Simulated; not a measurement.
For 1T (CdI2-type) TiTe₂, RPBE (plane waves, PAW) gives:

* **equilibrium lattice constant a**: 3.811 Å
* **c axis length**: 9.125 Å
* **bulk modulus B0**: 1.19 GPa
* **cohesive energy**: 3.66 eV/atom
* **enthalpy of formation**: -0.707 eV/atom

### Question
What does r²SCAN (plane waves, PAW) give for the same quantities?

### Answer

- lattice constant a: 3.801 Å (shrinks slightly)
- lattice parameter c: 6.901 Å (drops by about a quarter)
- bulk modulus: 15.0 GPa (grows by 1200 %)
- cohesive energy: 3.90 eV/atom (goes up by 0.24 eV/atom)
- formation enthalpy: -0.833 eV/atom (moves by -0.126 eV/atom)

Changes are worked out from the printed values. The cohesive energies refer to a free Ti atom with four unpaired electrons; the real atom's ground state has two.

Unless a cell is named, each level is at its own relaxed cell (RPBE 38.25, r²SCAN 28.78 Å³/atom).

Levels without +SOC leave out spin–orbit coupling, which shifts energies and cells of such heavy elements.

Caveats: an element that serves as reference has a cell well above its measured volume (RPBE); for a layered or molecular solid the relaxed cell lies over 5 % above the published volume, where the minimum can be shallow (RPBE, r²SCAN); the cell comes from a level without a dispersion term, which matters for the spacing of layers, chains or molecules (RPBE, r²SCAN). The program's density-functional and Hartree–Fock values are scalar-relativistic unless marked +SOC, with PAW data made under PBE.
